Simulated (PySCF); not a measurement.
Gas-phase reaction: 5 CCl + 3 C₃H₇ (n-propyl) → 5 C₂H₃Cl + C₄H₆ (cyclic)

Energies from PySCF, thermal terms from the rigid-rotor harmonic-oscillator model, ideal gas at 1 bar. † marks an energy on the PBE0/def2-TZVP geometry and frequencies; other levels use their own. CCSD(T) freezes the core. 6-31G* has spherical d functions here. Open shells (unrestricted): CCl (multiplicity 2), C₃H₇ (n-propyl) (multiplicity 2); the rest are closed-shell singlets. Spin-orbit splitting is ignored; it lowers the true energy and changes the entropy of CCl. B3LYP is the form with VWN-RPA correlation. CCSD(T) isn't extrapolated to the basis-set limit.

```
level               ΔH°(298 K), kJ
------------------  --------------
B3LYP/6-31G*                 -2138
BLYP/def2-TZVP†              -2081
CCSD(T)/def2-SVP†              ___
M06-2X/def2-TZVP†              ___
PBE/def2-SVP                 -2242
PBE0/def2-QZVP†                ___
PBE0/def2-SVP†               -2215
PBE0/def2-TZVP               -2161
LDA/def2-TZVP†                 ___
ωB97M-V/def2-TZVP†           -2185
```

Task: Fill in the missing entries.

Result: 
- CCSD(T)/def2-SVP†, ΔH°(298 K), kJ: -2147
- M06-2X/def2-TZVP†, ΔH°(298 K), kJ: -2215
- PBE0/def2-QZVP†, ΔH°(298 K), kJ: -2163
- LDA/def2-TZVP†, ΔH°(298 K), kJ: -2486
